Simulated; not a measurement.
Consider the substitution at a C–Al bond: `N=[CH][AlH2]` + `OCF` → `N=COCF` + `[AlH3]`.

Calculated with an electronic-structure code (gas phase, PBE0-D4/def2-TZVP geometries, no zero-point term in ΔE). CCSD(T)/CBS adds triple-zeta CCSD(T) − MP2 to the extrapolated MP2 energy (def2 sets, frozen cores). This one scheme is used for every species. DFT in def2-TZVPP. HSE06 is defined as in plane-wave codes. Each species was taken in one conformer, which may not be the lowest.

`N=[CH][AlH2]`:

Z-matrix (Å, degrees):
```
C
Al 1 1.979
N 1 1.277 2 115.2
H 1 1.104 2 124.3 3 -179.7
H 2 1.590 1 119.4 3 178.1
H 2 1.580 1 118.7 3 -1.8
H 3 1.025 1 112.2 2 -179.7
```

`OCF`:

Cartesian coordinates in Å:
```
O 0.840 -0.682 -0.022
C -0.126 0.279 -0.160
F -0.359 0.926 1.038
H 0.488 -1.413 0.496
H -1.092 -0.128 -0.482
H 0.249 1.018 -0.870
```

`N=COCF`:

Cartesian coordinates in Å:
```
N -0.013 1.657 0.620
C -0.703 1.041 -0.233
O -0.628 -0.238 -0.654
C 0.357 -1.045 -0.079
F 0.233 -2.261 -0.652
H 0.714 1.097 1.057
H -1.509 1.543 -0.763
H 0.194 -1.144 1.001
H 1.356 -0.650 -0.298
```

`[AlH3]`:

```xyz
4

Al    0.000    0.000    0.000
H    -0.100    1.335    0.850
H     0.916   -1.193    0.502
H    -0.815   -0.142   -1.353
```

CCSD(T)/CBS gives +25.3 kJ/mol.

(1) Another level gave +15.2 kJ/mol. Which?
A. MP2/def2-TZVPP
B. r2SCAN0-D4/def2-TZVPP
C. B97M-V/def2-TZVPP
D. HSE06/def2-TZVPP

Largest T1 diagnostic among the species: 0.013.

Results:

(1) D. HSE06 15.2, r2SCAN0-D4 11.1, B97M-V 2.1, MP2/def2-TZVPP 20.9 kJ/mol.

In def2-TZVPP, CCSD(T) changes the Hartree–Fock value by +7.6 kJ/mol (the triples alone add −1.1 kJ/mol) and MP2 changes it by +7.4 kJ/mol. From BLYP to BHLYP (50 % exact exchange), in def2-TZVPP and without D4, ΔE moves by −3.5 kJ/mol. At CCSD(T), def2-SVP lies −13.1 kJ/mol from the extrapolated value and def2-TZVPP −4.2 kJ/mol.

CCSD(T)/CBS has its own doubt, a few kJ/mol and more with outer-core shells, so smaller differences from it don't rank the levels.

Wall-clock times of runs on species here (4 to 9 atoms): CCSD(T)/def2-SVP single point (4 runs), 0.15 to 6 s each; PBE0-D4/def2-TZVPP single point (4 runs), 0.35 to 3.3 s each; r2SCAN0-D4/def2-TZVPP single point (4 runs), 0.7 to 6 s each; PBE0-D4/def2-TZVP relaxation (4 runs), 1.1 to 32 s each; CCSD(T)/def2-TZVPP single point (4 runs), 0.85 s to 2.4 min each; PBE0-D4/def2-TZVP vibrational analysis (4 runs), 6 s to 2.2 min each. They ran on 2 threads of Arm Neoverse V1 or Arm Neoverse V2 (where recorded). Some hosts were shared, and the program was a development build.
